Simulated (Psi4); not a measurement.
**CH4Si (SMILES C[SiH]): BHLYP/def2-TZVP**

Aim: the vertical singlet–triplet gap of CH4Si at BHLYP/def2-TZVP, from 2 runs. 

The calculation is run with Psi4 1.11.

1 further run of the same task is left out (set aside as unsound or not needed).

## 1. The system as given

CH4Si has 6 atoms, charge 0, and is taken as a singlet. As SMILES, `C[SiH]`. The shape is that of a PBE0-D4/def2-TZVP optimisation.

Bond lengths: C1–Si2 1.892 Å, C1–H3 1.098 Å, C1–H4 1.091 Å, C1–H5 1.098 Å, Si2–H6 1.531 Å. Angles: C1–Si2–H6 94.2°, Si2–C1–H3 109.7°, Si2–C1–H4 113.8°, Si2–C1–H5 109.5°, H3–C1–H4 109.0°, H3–C1–H5 105.5°, H4–C1–H5 109.0°.

## 2. Energy and forces at BHLYP/def2-TZVP

Input file input.json:

```json
{
  "schema_name": "qcschema_input",
  "schema_version": 1,
  "molecule": {
    "schema_name": "qcschema_molecule",
    "schema_version": 2,
    "symbols": ["C", "Si", "H", "H", "H", "H"],
    "geometry": [-0.17668939, -0.69163976, -0.69976558, 1.73344577, 0.39646454, 2.12083963, -2.18622415, -0.77497668, -0.19313001, 0.40629112, -2.52391821, -1.44186103, -0.04535343, 0.72187538, -2.21249135, 0.26871905, 2.87238371, 2.42640834],
    "molecular_charge": 0,
    "molecular_multiplicity": 1,
    "fix_symmetry": "c1",
    "fix_com": true,
    "fix_orientation": true
  },
  "driver": "gradient",
  "model": {
    "method": "bhhlyp",
    "basis": "def2-TZVP"
  },
  "keywords": {
    "reference": "rks",
    "puream": true,
    "e_convergence": 1e-09,
    "d_convergence": 1e-08,
    "scf_type": "pk",
    "dft_radial_points": 99,
    "dft_spherical_points": 590
  }
}
```

Run with:

```
psi4 --qcschema input.json -n 1 --memory 2200MB
```

stdout (excerpt; [...] marks lines left out):

```text
[...]
  Running in c1 symmetry.
[...]
  Nuclear repulsion =   48.603693730984361
[...]
  Multiplicity = 1
[...]
  Nalpha       = 12
  Nbeta        = 12
[...]
    Number of basis functions: 92
[...]
   @RKS iter   1:  -329.75028743208293   -4.40327e-01   6.78782e-03 ADIIS/DIIS
[...]
   @RKS iter  10:  -329.93234662692828   -4.83169e-12   5.10418e-09 DIIS
[...]
    Orbital Energies [Eh]
    ---------------------
    Doubly Occupied:
       1A    -67.145238     2A    -10.564037     3A     -5.608307
       4A     -3.874280     5A     -3.868723     6A     -3.866515
       7A     -0.801712     8A     -0.543109     9A     -0.475813
      10A     -0.469811    11A     -0.367919    12A     -0.266262
[...]
  @RKS Final Energy:  -329.93234662692828
   => Energetics <=
    Nuclear Repulsion Energy =             48.6036937309843609
    One-Electron Energy =                -551.1145228974892234
    Two-Electron Energy =                 186.8885903739518710
    DFT Exchange-Correlation Energy =     -14.3101078343752945
    Empirical Dispersion Energy =           0.0000000000000000
    VV10 Nonlocal Energy =                  0.0000000000000000
    Total Energy =                       -329.9323466269283358
[...]
 Multipole Moments:
 ------------------------------------------------------------------------------------
     Multipole            Electronic (a.u.)      Nuclear  (a.u.)        Total (a.u.)
 ------------------------------------------------------------------------------------
 L = 1.  Multiply by 2.5417464519 to convert [e a0] to [Debye]
 Dipole X            :        -21.9009533           21.6515370           -0.2494163
 Dipole Y            :         -1.7588843            1.6960292           -0.0628551
 Dipole Z            :        -24.3812613           24.0720873           -0.3091740
 Magnitude           :                                                    0.4021789
[...]
  -Total Gradient:
     Atom            X                  Y                   Z
    ------   -----------------  -----------------  -----------------
       1        0.002677606588     0.000686139840     0.003415948868
       2        0.003519153169    -0.003885720362     0.000787708177
       3       -0.005207450435     0.000315771738     0.001269647391
       4        0.001740762479    -0.004808175160    -0.001741125232
       5        0.000008189517     0.003948368328    -0.003654182020
       6       -0.002738656826     0.003743163805    -0.000078767002
[...]
```

The result, in JSON:

```text
{
 "driver": "gradient",
 "model": {
  "method": "bhhlyp",
  "basis": "def2-TZVP"
 },
 "success": true,
 "return_result": [0.0026776065878697033, 0.0006861398403322869, 0.0034159488677057287, 0.0035191531686642186, -0.003885720361903461, 0.0007877081769532071, -0.00520745043517383, 0.0003157717380539741, 0.001269647390693792, 0.0017407624787783016, -0.0048081751602811335, -0.0017411252321966816, 8.189516996064475e-06, 0.0039483683276161086, -0.003654182020015953, -0.002738656826442129, 0.0037431638047162735, -7.876700244078237e-05],
 "properties": {
  "calcinfo_nbasis": 92,
  "calcinfo_nmo": 92,
  "calcinfo_nalpha": 12,
  "calcinfo_nbeta": 12,
  "calcinfo_natom": 6,
  "nuclear_repulsion_energy": 48.60369373098436,
  "return_energy": -329.9323466269283,
  "return_gradient": [0.0026776065878697033, 0.0006861398403322869, 0.0034159488677057287, 0.0035191531686642186, -0.003885720361903461, 0.0007877081769532071, -0.00520745043517383, 0.0003157717380539741, 0.001269647390693792, 0.0017407624787783016, -0.0048081751602811335, -0.0017411252321966816, 8.189516996064475e-06, 0.0039483683276161086, -0.003654182020015953, -0.002738656826442129, 0.0037431638047162735, -7.876700244078237e-05],
  "scf_one_electron_energy": -551.1145228974892,
  "scf_two_electron_energy": 186.88859037395187,
  "scf_xc_energy": -14.310107834375295,
  "scf_dipole_moment": [-0.24941628721536446, -0.06285507074455432, -0.3091740345517593],
  "scf_total_energy": -329.9323466269283,
  "scf_total_gradient": [0.0026776065878697033, 0.0006861398403322869, 0.0034159488677057287, 0.0035191531686642186, -0.003885720361903461, 0.0007877081769532071, -0.00520745043517383, 0.0003157717380539741, 0.001269647390693792, 0.0017407624787783016, -0.0048081751602811335, -0.0017411252321966816, 8.189516996064475e-06, 0.0039483683276161086, -0.003654182020015953, -0.002738656826442129, 0.0037431638047162735, -7.876700244078237e-05],
  "scf_iterations": 10
 }
}
```

Wall time 18 s (1 thread of Intel Xeon Platinum 8488C (Sapphire Rapids), shared host); peak memory 1.2 GiB.

## 3. The triplet at the same level

Input file input.inp:

```
memory 2200 MB

molecule molecule1 {
  0 3
  C     -0.17668939    -0.69163976    -0.69976558
  Si     1.73344577     0.39646454     2.12083963
  H     -2.18622415    -0.77497668    -0.19313001
  H      0.40629112    -2.52391821    -1.44186103
  H     -0.04535343     0.72187538    -2.21249135
  H      0.26871905     2.87238371     2.42640834
  units au
  symmetry c1
  no_reorient
  no_com
}

set {
  basis def2-TZVP
  reference uks
  puream true
  e_convergence 1e-09
  d_convergence 1e-08
  scf_type pk
  dft_radial_points 99
  dft_spherical_points 590
  maxiter 100
}

energy_value, wavefunction = gradient('bhhlyp', return_wfn=True)
```

Run with:

```
psi4 -i input.inp -o input.out -n 1
```

input.out (excerpt; [...] marks lines left out):

```text
[...]
  Running in c1 symmetry.
[...]
  Nuclear repulsion =   48.603693730984361
[...]
  Multiplicity = 3
[...]
  Nalpha       = 13
  Nbeta        = 11
[...]
    Number of basis functions: 92
[...]
   @UKS iter   1:  -329.69008287751603   -3.80122e-01   6.84095e-03 ADIIS/DIIS
[...]
   @UKS iter  13:  -329.88448584081715   -1.79057e-11   9.90351e-09 DIIS
[...]
   @S^2 Observed:                2.003103639E+00
[...]
  @UKS Final Energy:  -329.88448584081715
   => Energetics <=
    Nuclear Repulsion Energy =             48.6036937309843609
    One-Electron Energy =                -550.9739546148040290
    Two-Electron Energy =                 186.7843763250691609
    DFT Exchange-Correlation Energy =     -14.2986012820666133
    Empirical Dispersion Energy =           0.0000000000000000
    VV10 Nonlocal Energy =                  0.0000000000000000
    Total Energy =                       -329.8844858408171490
[...]
 Multipole Moments:
 ------------------------------------------------------------------------------------
     Multipole            Electronic (a.u.)      Nuclear  (a.u.)        Total (a.u.)
 ------------------------------------------------------------------------------------
 L = 1.  Multiply by 2.5417464519 to convert [e a0] to [Debye]
 Dipole X            :        -21.6596903           21.6515370           -0.0081533
 Dipole Y            :         -1.9236471            1.6960292           -0.2276179
 Dipole Z            :        -24.2517416           24.0720873           -0.1796543
 Magnitude           :                                                    0.2900897
[...]
  -Total Gradient:
     Atom            X                  Y                   Z
    ------   -----------------  -----------------  -----------------
       1       -0.000536468885     0.014652397265     0.010925637914
       2        0.029035488843    -0.023291757522     0.012971552151
       3       -0.009041974258     0.002552733295    -0.003273854082
       4        0.004388811589    -0.004566514752     0.001198495364
       5       -0.005363223967     0.005126163922    -0.006552324874
       6       -0.018482942085     0.005526250370    -0.015270391024
[...]
```

Wall time 27 s (1 thread of Intel Xeon Platinum 8488C (Sapphire Rapids), shared host); peak memory 1.2 GiB.

## 4. Summary of results

At BHLYP/def2-TZVP:

```
                                        quantity          value
                           singlet: total energy  -329.93235 Eh
                          singlet: dipole moment         1.02 D
                            singlet: HOMO energy       -7.25 eV
                            singlet: LUMO energy       -1.57 eV
                          singlet: HOMO–LUMO gap        5.68 eV
               singlet: largest force on an atom     0.278 eV/Å
                           triplet: total energy  -329.88449 Eh
                          triplet: dipole moment         0.74 D
     triplet: HOMO energy (highest over α and β)       -5.94 eV
      triplet: LUMO energy (lowest over α and β)       -2.87 eV
                                   triplet: ⟨S²⟩          2.003
               triplet: largest force on an atom     2.027 eV/Å
vertical energy of the triplet above the singlet       1.302 eV
```

At this shape the triplet lies 1.30 eV (30 kcal/mol) above the singlet. The largest force (singlet) is 0.28 eV/Å: the shape isn't a stationary point for this species at this level.
